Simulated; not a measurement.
# CH$_{2}$, triplet: breathe scan

Starting geometry (PBE0/def2-TZVP stationary point for this spin, not checked as a minimum):

```yaml
atoms:
  - { symbol: C, position_ang: [0.0000, -0.0596, 0.0000] }
  - { symbol: H, position_ang: [0.0000, 0.3549, -0.9962] }
  - { symbol: H, position_ang: [0.0000, 0.3549, 0.9962] }
```

From there all distances are scaled together; atoms are numbered as listed. Energies are in kcal/mol, counted from the starting geometry at the same level.

Basis cc-pVDZ. Correlated methods freeze the noble-gas cores. Prefix R: restricted or restricted open-shell reference. Active spaces: valence = (6e, 6o) chosen from the atoms' valence shells.

Coupled cluster chose its determinant by a search with trial CCSD, here up to 0.69 eV above the lowest Hartree–Fock solution of its kind. For open shells CISD and CISDTQ are restricted-active-space CI with the open shells as a complete middle space. Runs in a small pair space aren't shown, since their orbitals change along the scan. A value is left out where its run failed or describes another state than the reference as far as symmetry and spin tell, or, spin-broken singlets apart, can't be checked. So is a cluster or MP2 value whose T1 reaches 0.2, or 0.1 on a determinant over 1 eV above the lowest, or whose CCSD ends far below full CI on such a determinant.

Full CI is exact within this basis and frozen core; it isn't the basis-set limit.

```json
{"scale of all distances": "0.891", "full CI": "19.1", "unpaired electrons (full CI)": "2.01", "error RCCSD": "-0.2", "error BCCD(T)": "-0.1", "error RCCSDT": "0.0", "error CISDTQ": "0.0", "error RCCSDT(Q)": "0.0", "error CASSCF (valence space)": "0.6"}
{"scale of all distances": "1.000", "full CI": "0.0", "unpaired electrons (full CI)": "2.02", "error RCCSD": "0.0", "error BCCD(T)": "0.0", "error RCCSDT": "0.0", "error CISDTQ": "0.0", "error RCCSDT(Q)": "0.0", "error CASSCF (valence space)": "0.0"}
{"scale of all distances": "1.122", "full CI": "8.6", "unpaired electrons (full CI)": "2.03", "error RCCSD": "0.3", "error BCCD(T)": "0.1", "error RCCSDT": "0.0", "error CISDTQ": "0.0", "error RCCSDT(Q)": "0.0", "error CASSCF (valence space)": "-1.3"}
{"scale of all distances": "1.298", "full CI": "43.7", "unpaired electrons (full CI)": "2.05", "error RCCSD": "1.1", "error BCCD(T)": "0.3", "error RCCSDT": "0.1", "error CISDTQ": "0.0", "error RCCSDT(Q)": "0.0", "error CASSCF (valence space)": "-3.8"}
{"scale of all distances": "1.480", "full CI": "85.1", "unpaired electrons (full CI)": "2.11", "error RCCSD": "2.5", "error BCCD(T)": "0.8", "error RCCSDT": "0.1", "error CISDTQ": "0.1", "error RCCSDT(Q)": "0.0", "error CASSCF (valence space)": "-6.2"}
{"scale of all distances": "1.717", "full CI": "128.3", "unpaired electrons (full CI)": "2.31", "error RCCSD": "5.9", "error BCCD(T)": "1.9", "error RCCSDT": "0.3", "error CISDTQ": "0.2", "error RCCSDT(Q)": "0.1", "error CASSCF (valence space)": "-8.4"}
{"scale of all distances": "2.019", "full CI": "158.5", "unpaired electrons (full CI)": "2.85", "error RCCSD": "10.2*", "error BCCD(T)": "4.4*", "error RCCSDT": "0.4*", "error CISDTQ": "0.1", "error RCCSDT(Q)": "-0.2*", "error CASSCF (valence space)": "-10.1"}
{"scale of all distances": "2.441", "full CI": "172.9", "unpaired electrons (full CI)": "3.70", "error RCCSD": "–", "error BCCD(T)": "–", "error RCCSDT": "–", "error CISDTQ": "0.0", "error RCCSDT(Q)": "–", "error CASSCF (valence space)": "-12.1"}
```

An asterisk marks runs whose energy the program itself flagged as in doubt.

Unpaired electrons are Σ n²(2−n)² over natural occupations. Errors are those of relative energies. In total energy the starting point itself misses full CI by: RCCSD 1.4, BCCD(T) 0.3, RCCSDT 0.0, CISDTQ 0.0, RCCSDT(Q) 0.0, CASSCF (valence space) 51.5 kcal/mol.

Spread of the error over the points with a reference, to 2.441 (largest less smallest): CISDTQ 0.2, RCCSDT(Q) 0.3 (7 of 8 points), RCCSDT 0.5 (7 of 8 points), BCCD(T) 4.4 (7 of 8 points), RCCSD 10.4 (7 of 8 points), CASSCF (valence space) 12.7 kcal/mol.

Going outwards, the relative energy of RCCSD first misses by more than 1.0 kcal/mol at 1.298.

CASSCF lacks dynamic correlation, of which the bound molecule has more, so its curve rises 12.1 kcal/mol too little out to 2.441.

Run times: 176 timed runs behind this (inputs of 3 atoms) needed 0.15 to 16 s of wall time each (median 0.72 s), on one thread of Arm Neoverse V1. For example: PBE/cc-pVDZ (8 runs), 0.3 to 2.5 s each; PBE0/cc-pVDZ (8 runs), 0.3 to 3.1 s each; BCCD(T)/cc-pVDZ (8 runs), 0.39 to 2.8 s each; CCSD(T)/cc-pVDZ (16 runs), 0.3 to 4.2 s each; CCSDT(Q)/cc-pVDZ (16 runs), 2.2 to 14 s each. Launch command: `dft run in.yaml --threads 1 --pin off --events-out ev --progress --plain --max-ram 2393MiB`. The times give a sense of scale, and aren't a controlled comparison. The hosts were shared, so the times are rough. The program was a development build.
